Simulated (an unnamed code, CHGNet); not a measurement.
For chalcopyrite CdSnP₂, the machine-learned potential CHGNet-r²SCAN (trained on r²SCAN data) gives:

```
Item                   Result
-------------------  --------
lattice parameter a   5.888 Å
lattice parameter c  11.779 Å
```

**Question.** What does HSE06 in the unnamed code (plane waves, PAW) give for the same quantities?

**Answer.** 
- lattice constant a: 5.934 Å (goes up by 0.8 %)
- lattice parameter c: 11.587 Å (shrinks by 1.6 %)

Changes are worked out from the printed values.

Unless a cell is named, each level is at its own relaxed cell (CHGNet-r²SCAN 25.53, HSE06 25.50 Å³/atom).

Caveats: the relaxation could not lower the start's symmetry, so the cell can be a saddle point above a distorted one (CHGNet-r²SCAN, HSE06). The unnamed code's density-functional and Hartree–Fock values are scalar-relativistic unless marked +SOC, with PAW data made under PBE.

The unnamed code is a program for electronic structure.
